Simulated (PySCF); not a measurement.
Methane, trifluoro-, CHF3, SMILES FC(F)F, point group C3v.

Level: B3LYP/pcSseg-1 in PySCF (density fitting, grid level 2); geometry and Hessian at that level, cubic constants and property derivatives from steps of ±0.6 along each species' dimensionless normal coordinates, second-order vibrational perturbation theory. The parent has the commonest isotopes.

Equilibrium geometry (Å):

```
atom        x        y        z
  F1   1.1243  -0.4578  -0.5482
  C2   0.0113  -0.0038   0.0479
  F3  -1.0362  -0.7008  -0.4180
  F4  -0.1538   1.2859  -0.2830
  H5   0.0889  -0.1121   1.1326
```

**Question.** How much do zero-point and thermal motion change the parent's shieldings?

**Answer.** 
```
atom  σe (ppm)  anharmonic part, 0 K  harmonic part, 0 K  Δσ at 0 K  Δσ at 100 K  Δσ at 200 K
  F1    251.51                 -3.96               -7.13     -11.09       -11.14       -11.29
  C2     51.77                 -1.93               -0.99      -2.92        -2.95        -3.01
  H5     25.20                 -0.25               -0.33      -0.58        -0.58        -0.58
```

**Question.** And the bond lengths, in the parent and with ²H at 5?

**Answer.** 
```csv
bond,re (Å),⟨r⟩ at 0 K,between mean positions,"⟨r⟩, labelled"
F1–C2,1.3417,1.3490,1.3474,1.3488
C2–H5,1.0928,1.1147,1.1030,1.1087
```

The study (109 SCF points, 73 basis functions) took 3.9 min on 1 thread of AMD EPYC 7B13, shared host (rough), peak memory 0.39 GiB, launched as `OMP_NUM_THREADS=1 python ens_run.py task.json out`.
